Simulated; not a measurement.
in.yaml

```yaml
crystal:
  periodic: [false, false, false]
  atoms:
    - {symbol: O, position_ang: [0.000000, 0.000000, -0.369100]}
    - {symbol: Be, position_ang: [0.000000, 0.000000, -1.750800]}
    - {symbol: H, position_ang: [0.000000, 0.000000, 2.119900]}
basis:
  gaussian: {orbitals: 6-31G}
magnetization: {spin_polarized: false, initial_magnetization: 1}
correlation: {method: sc_nevpt2, electrons: valence, active_space: {window: {electrons: 7, orbitals: 7}}}
scf: {lower_state_search: off}
output: {forces: true}
```

```sh
$ dft run in.yaml --threads 1 --pin off --events-out ev --progress --plain --max-ram 2393MiB
```

Q: Roughly how long does this take on 1 thread of Arm Neoverse V1, shared host, and how much host memory?

A: 0.99 s wall and 0.18 GiB.

```
these checks for a lower state are left out or cut short: stability, starts, cluster_reference, orbital_swaps, neighbouring_geometries, increment
233 factors; integrals over basis functions are off by at most 2.4e-4 eV
mean field evaluation 1: about -2438.5830 eV, gradient 4.9e1 eV
mean field evaluation 2: about -2438.5835 eV, gradient 4.9e1 eV
mean field evaluation 4: about -2445.2572 eV, gradient 6.5e0 eV
mean field evaluation 8: about -2445.5292 eV, gradient 1.3e0 eV
mean field evaluation 16: about -2445.5800 eV, gradient 1.0e-6 eV
mean field -2445.58004934 eV, -89.8734091395 hartree, gradient 1.0e-6 eV, S^2 0.750000; 0 other end points of the search recorded, 0 dependent functions left out
reference -2445.58004934 eV, -89.8734091395 hartree; 7, 6 occupied and 13, 14 virtual orbitals, 233 factors
state -2449.13102584 eV, -90.0039051189 hartree
state -2449.13102584 eV, -90.0039051189 hartree; corrected -2450.37380437 eV, -90.0495763875 hartree
the calculation of the forces begins
Total energy: -2450.37380437 eV, -90.0495763875 hartree
Atom 0 at     0.000000     0.000000    -0.369100 Å, force    -0.000000    -0.000000     0.000238 eV/Å
Atom 1 at     0.000000     0.000000    -1.750800 Å, force     0.000000     0.000000    -0.115994 eV/Å
Atom 2 at     0.000000     0.000000     2.119900 Å, force     0.000000     0.000000     0.115756 eV/Å
Dipole moment:    -0.000000    -0.000000    -1.168313 e Å
Checks for a lower state left out: stability, starts, cluster_reference, orbital_swaps, neighbouring_geometries, increment
```

Natural occupations: 1.9595 1.9461 1.9461 0.9999 0.0537 0.0537 0.0409.

Forces (eV/Å):
```
O    0.000  0.000  0.000
Be   0.000  0.000 -0.116
H    0.000  0.000  0.116
```
